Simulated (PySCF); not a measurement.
# U-wB97M-V/aug-cc-pVTZ run of OF (Oxygen monofluoride)

What is the vertical electron affinity of OF (Oxygen monofluoride) at U-wB97M-V/aug-cc-pVTZ? The job is set up through a Python script.

The results are computed with PySCF 2.14.0.

1 further run of the same task is left out (set aside as unsound or not needed). Runs told in other sessions of the task aren't counted.

## Step 1: Starting point

OF: 2 atoms, total charge 0, spin state doublet. As SMILES, `[O]F`. The coordinates come from a GFN2-xTB relaxation.

Bond lengths: O1–F2 1.298 Å.

## Step 2: A single-point energy at U-wB97M-V/aug-cc-pVTZ

Contents of run.py:

```python
from pyscf import gto, dft

mol = gto.M(
    atom=[
    ('O', (0.000000, 0.000000, 0.000000)),
    ('F', (0.000000, 0.000000, 1.298450)),
],
    basis='aug-cc-pvtz',
    charge=0,
    spin=1,
    verbose=4,
    max_memory=1860,
)

myscf = dft.UKS(mol, xc='wb97m-v')
myscf.conv_tol = 1e-10
myscf.grids.level = 5
myscf.nlcgrids.level = 1
myscf.kernel()
if not myscf.converged:
    myscf = myscf.newton().run(myscf.mo_coeff, myscf.mo_occ)

etot = myscf.e_tot
print('Final energy', etot)
```

Command:

```console
OMP_NUM_THREADS=1 python run.py
```

Output:

```text
PySCF version 2.14.0

[INPUT] num. atoms = 2
[INPUT] num. electrons = 17
[INPUT] charge = 0
[INPUT] spin (= nelec alpha-beta = 2S) = 1
[INPUT] symmetry False subgroup None
[INPUT] Mole.unit = angstrom
[INPUT] Symbol           X                Y                Z      unit          X                Y                Z       unit  Magmom
[INPUT]  1 O      0.000000000000   0.000000000000   0.000000000000 AA    0.000000000000   0.000000000000   0.000000000000 Bohr   0.0
[INPUT]  2 F      0.000000000000   0.000000000000   1.298450000000 AA    0.000000000000   0.000000000000   2.453714886442 Bohr   0.0

nuclear repulsion = 29.3432624946975
number of shells = 26
number of NR pGTOs = 116
number of NR cGTOs = 92
basis = aug-cc-pvtz
ecp = {}

[... 43 lines left out ...]
WARN: beta  nocc = 8  HOMO -0.321235593538206 >= LUMO -0.321235593538191
[... 1 line left out ...]
WARN: HOMO -0.321235593538188 >= LUMO -0.321235593538191
[... 50 lines left out ...]
converged SCF energy = -174.902105923873  <S^2> = 0.75319526  2S+1 = 2.0031927
Final energy -174.90210592387257
```

It took 20 s on 1 thread of Intel Xeon 6975P-C (Granite Rapids), shared host; peak memory 0.49 GiB.

## Step 3: The singlet anion, same level

Contents of job.py:

```python
from pyscf import gto, dft

molecule = gto.M(
    atom='O 0.000000 0.000000 0.000000; F 0.000000 0.000000 1.298450',
    basis='aug-cc-pvtz',
    spin=0,
    charge=-1,
    max_memory=1860,
    verbose=3,
)

ks = dft.RKS(molecule)
ks.xc = 'wb97m-v'
ks.conv_tol = 1e-10
ks.nlcgrids.level = 1
ks.grids.level = 5
ks.kernel()
if not ks.converged:
    ks = ks.newton().run(ks.mo_coeff, ks.mo_occ)

etot = ks.e_tot
print('Final energy', etot)
```

Command:

```console
OMP_NUM_THREADS=1 python job.py
```

Output:

```text
converged SCF energy = -174.959466381871
Final energy -174.95946638187078
```

It took 13 s on 1 thread of Intel Xeon 6975P-C (Granite Rapids), shared host; peak memory 0.47 GiB.

## Step 4: Results

At U-wB97M-V/aug-cc-pVTZ:

```
                                                            quantity          value
                                            doublet OF: total energy  -174.90211 Eh
                                           doublet OF: dipole moment         0.17 D
                      doublet OF: HOMO energy (highest over α and β)      -11.52 eV
                       doublet OF: LUMO energy (lowest over α and β)       -2.15 eV
                                                    doublet OF: ⟨S²⟩          0.753
                                         singlet anion: total energy  -174.95947 Eh
                                          singlet anion: HOMO energy       -1.21 eV
                                          singlet anion: LUMO energy        6.78 eV
singlet anion: HOMO–LUMO gap (to an unbound level, set by the basis)        7.99 eV
                   vertical electron affinity (to the singlet anion)       1.561 eV
```

What this shows: At fixed nuclei the extra electron is bound by 1.56 eV (36 kcal/mol).
